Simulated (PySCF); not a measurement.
Isomers of C4H7Cl.

All values: CAM-B3LYP/def2-SVPD (PySCF) at PBE0-D3(BJ)/def2-SVP geometries, gas phase, one conformer each. Core orbitals are frozen in the response; Δα² is half the sum of the squared differences of the principal polarisabilities.

**Question.** Rank by HOMO energy, highest first.
A. 1-chloro-2-methylpropene (`CC(C)=CCl`)
B. `[CH3:1][CH2:2]/[CH:3]=[CH:4]\[Cl:5]` with C1–C2–C3–C4 115°
C. `[CH3:1]/[CH:2]=[CH:3]\[CH2:4][Cl:5]` with C2–C3–C4–Cl5 117°
D. `[CH2:1]=[C:2]([Cl:3])[CH2:4][CH3:5]` with C1–C2–C4–C5 116° (2-chloro-1-butene)
E. `C[C@@H]1C[C@H]1Cl`

**Answer.** A (-8.20 eV), B (-8.53 eV), D (-8.66 eV), C (-8.79 eV), E (-9.09 eV).

**Question.** Rank by polarisability anisotropy Δα, lowest first.
A. `[CH3:1]/[CH:2]=[CH:3]\[CH2:4][Cl:5]` with C2–C3–C4–Cl5 117°
B. `[CH3:1]/[CH:2]=[CH:3]/[CH2:4][Cl:5]` with C2–C3–C4–Cl5 117°
C. `[CH2:1]=[CH:2][C@H:3]([CH3:4])[Cl:5]` with C1–C2–C3–C4 -122° (3-chloro-1-butene)
D. `C/C=C(/C)Cl`
E. `C[C@@H]1C[C@H]1Cl`

**Answer.** E (2.68 Å³), C (3.41 Å³), D (4.26 Å³), A (4.75 Å³), B (5.24 Å³).

**Question.** Rank by dipole moment, highest first.
A. `[CH2:1]=[C:2]([Cl:3])[CH2:4][CH3:5]` with C1–C2–C4–C5 116°
B. `C[C@@H]1C[C@H]1Cl`
C. `[CH3:1]/[CH:2]=[CH:3]/[CH2:4][Cl:5]` with C2–C3–C4–Cl5 117°

**Answer.** C (2.49 D), B (2.16 D), A (1.70 D).

All values together:

| SMILES | μ (D) | HOMO (eV) | LUMO (eV) | α (Å³) | Δα (Å³) | ΔSCF removal energy (eV) |
| --- | --- | --- | --- | --- | --- | --- |
| C/C=C\CCl | 2.44 | -8.79 | 0.73 | 9.83 | 4.75 | 9.63 |
| C/C=C/CCl | 2.49 | -8.81 | 0.76 | 9.96 | 5.24 | 9.64 |
| C=C[C@H](C)Cl | 2.19 | -9.20 | 0.62 | 9.73 | 3.41 | 10.10 |
| C=C(Cl)CC | 1.70 | -8.66 | 0.88 | 9.54 | 3.23 | 9.55 |
| CC/C=C\Cl | 1.69 | -8.53 | 0.99 | 9.62 | 4.27 | 9.42 |
| C/C=C(/C)Cl | 1.73 | -8.27 | 1.25 | 9.70 | 4.26 | 9.10 |
| CC(C)=CCl | 2.06 | -8.20 | 1.24 | 9.71 | 4.87 | 9.04 |
| C[C@@H]1C[C@H]1Cl | 2.16 | -9.09 | 1.38 | 9.07 | 2.68 | 10.02 |

Conformers: `[CH3:1]/[CH:2]=[CH:3]\[CH2:4][Cl:5]` with C2–C3–C4–Cl5 117°; `[CH3:1]/[CH:2]=[CH:3]/[CH2:4][Cl:5]` with C2–C3–C4–Cl5 117°; `[CH2:1]=[CH:2][C@H:3]([CH3:4])[Cl:5]` with C1–C2–C3–C4 -122°; `[CH2:1]=[C:2]([Cl:3])[CH2:4][CH3:5]` with C1–C2–C4–C5 116°; `[CH3:1][CH2:2]/[CH:3]=[CH:4]\[Cl:5]` with C1–C2–C3–C4 115°.

**Question.** By how much does the ΔSCF value exceed −ε(HOMO) over the species that have both?

**Answer.** By 0.83 to 0.93 eV, 0.87 eV on average, over 8 species.

Run times: 8 timed runs behind this (TDDFT CAM-B3LYP/def2-SVPD; inputs of 12 atoms) took 29 s to 1.9 min of wall time each (median 44 s), on one thread of Intel Xeon Platinum 8375C (where recorded). Some hosts were shared with other jobs, which can slow a run.
